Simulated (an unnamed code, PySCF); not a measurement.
Dimer: NH3 (SMILES N) (first 4 atoms) with NH3 (SMILES N); geometry from B3LYP-D3(BJ)/def2-TZVP.
(charge 0, multiplicity 1):
```xyz
8

N     -0.2029    -0.0362     0.2507
H      0.0198     0.1317     1.2308
H      0.6132    -0.4550    -0.1813
H     -0.3397     0.8660    -0.1911
N     -0.0804     0.0749     3.4659
H     -0.9030    -0.5153     3.4090
H      0.6192    -0.4267     4.0009
H     -0.3335     0.9020     3.9942
```

Counterpoise-corrected where a basis set is named; no monomer relaxation. Rows marked so take none.

Cores are frozen in the correlated methods. Rows in 3-21G carry no dispersion term and start afresh at each structure.

Codes used: unnamed code; PySCF for 3-21G rows, the dispersion terms. Each number belongs to the level named beside it.

| level | interaction energy (kJ/mol) |
|---|---|
| HF/aug-cc-pVQZ | -6.1 |
| B97M-V/def2-TZVPPD | -13.0 |
| B3LYP/3-21G (no counterpoise) | -33.2 |
| BHLYP-D3(BJ)/def2-TZVPPD | -13.8 |
| BHLYP-D4/def2-TZVPPD | -13.7 |
| CAM-B3LYP-D4/def2-TZVPPD | -14.2 |
| B2PLYP/def2-TZVPPD | -11.1 |
| SCS-MP2/aug-cc-pVDZ | -9.4 |
| SCS-MP2/aug-cc-pVTZ | ___ |

Problem. Fill in the missing entries.

Solution. 
- SCS-MP2/aug-cc-pVTZ, interaction energy (kJ/mol): -10.7
